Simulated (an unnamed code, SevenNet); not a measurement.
For CdCl₂ (R-3m, No. 166), the machine-learned potential SevenNet-0 (trained on PBE and PBE+U data) gives:

lattice parameter a: 3.908 Å
c axis length: 19.952 Å

What does PBE-D3(BJ) (PAW; the unnamed code) give for the same quantities?


- lattice constant a: 3.857 Å (drops by 1.3 %)
- lattice parameter c: 17.577 Å (falls by 12 %)

Changes are worked out from the printed values.

Unless a cell is named, each level is at its own relaxed cell (SevenNet-0 29.32, PBE-D3(BJ) 25.16 Å³/atom).

The unnamed code's density-functional and Hartree–Fock values are scalar-relativistic unless marked +SOC, with PAW data made under PBE.
